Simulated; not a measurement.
`F/C=C/C(F)F` + CH₄ → `C/C=C\F` + `FCF`  (formal exchange of groups at a C–C bond)

Gas-phase electronic energies from the program, PBE0-D4/def2-TZVP geometries. CCSD(T)/CBS is the MP2 limit (def2-TZVPP, def2-QZVPP) plus CCSD(T) − MP2 in def2-TZVPP, frozen cores. This one scheme is used for every species. Double bonds are as drawn, so ΔE can hold a change between cis and trans. DFT in def2-TZVPP. Each species was taken in one conformer, which may not be the lowest.

`F/C=C/C(F)F`:

Cartesian coordinates in Å:
```
F 1.933 0.018 -1.679
C 1.097 0.341 -0.696
C 0.090 -0.440 -0.358
C -0.848 -0.092 0.741
F -2.124 -0.053 0.268
F -0.571 1.130 1.262
H 1.341 1.287 -0.227
H -0.085 -1.376 -0.875
H -0.832 -0.815 1.564
```

CH₄:

```xyz
5

C     0.000    0.000    0.000
H     0.970   -0.351   -0.351
H    -0.790   -0.471   -0.585
H    -0.058    1.082   -0.116
H    -0.122   -0.260    1.051
```

`C/C=C\F`:

```xyz
9

C    -0.992   -0.567   -0.023
C     0.441   -0.260    0.241
C     1.061    0.858   -0.089
F     0.442    1.868   -0.718
H    -1.090   -1.466   -0.638
H    -1.526   -0.762    0.912
H    -1.489    0.255   -0.536
H     1.049   -1.003    0.746
H     2.104    1.077    0.105
```

`FCF`:

Z-matrix (Å, degrees):
```
C
F 1 1.351
F 1 1.351 2 108.6
H 1 1.093 2 108.8 3 118.2
H 1 1.094 2 108.8 3 -118.2
```

| species | PBE-D4 energy (Eh) |
| --- | --- |
| `F/C=C/C(F)F` | -415.37482 |
| CH₄ | -40.46517 |
| `C/C=C\F` | -216.98052 |
| `FCF` | -238.85316 |

Q: Work out ΔE.

A: ΔE = (-216.98052) + (-238.85316) − (-415.37482) − (-40.46517) = 0.00631 Eh = +4.0 kcal/mol. CCSD(T)/CBS gives +3.5 kcal/mol.

Largest T1 diagnostic among the species: 0.012.

Wall-clock times of runs on species here (5 to 9 atoms): PBE-D4/def2-TZVPP single point (4 runs), 0.3 to 2.4 s each on 2 to 4 threads; PBE0-D4/def2-TZVP vibrational analysis (3 runs), 1.7 to 81 s each on 2 to 4 threads; CCSD(T)/def2-QZVPP single point (2 runs), 4.8 to 17 s each on 2 threads; CCSD(T)/def2-TZVPP single point (4 runs), 0.55 s to 2 min each on 2 to 4 threads. The processor was Arm Neoverse V2 (where recorded). Some hosts were shared, so the times are rough. The program was a development build.
